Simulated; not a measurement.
System: 1T (CdI2-type) HfSe2. Method: r²SCANh (PAW).

Settings: plane-wave cutoff 520 eV, 9×9×4 k mesh (along the axes of the cell as run), Fermi–Dirac smearing 0.01 eV, scalar-relativistic PAW data made under PBE.

Cell (measured lattice):

```cif
data_HfSe2
_chemical_formula_sum 'Hf1 Se2'
_space_group_name_H-M_alt 'P-3m1'
_space_group_IT_number 164
_space_group_name_Hall '-P 3 2"'
_cell_length_a 3.74800
_cell_length_b 3.74800
_cell_length_c 6.15900
_cell_angle_alpha 90.000
_cell_angle_beta 90.000
_cell_angle_gamma 120.000
loop_
_atom_site_label
_atom_site_type_symbol
_atom_site_symmetry_multiplicity
_atom_site_Wyckoff_symbol
_atom_site_fract_x
_atom_site_fract_y
_atom_site_fract_z
_atom_site_occupancy
Hf1 Hf 1 a 0.00000 0.00000 0.00000 1
Se1 Se 2 d 0.33333 0.66667 0.25283 1
```

Q: Estimate the band gap and smallest direct gap on the k points sampled that the calculation returns.

A: 
* **band gap**: 1.25 eV
* **smallest direct gap on the k points sampled**: 2.28 eV

Note: cell and atoms aren't relaxed at this level (largest force component 0.05 eV/Å, pressure 1.2 GPa).

Spin–orbit coupling is not included.

Static lattice: no zero-point or thermal effects.

The program is a first-principles code.
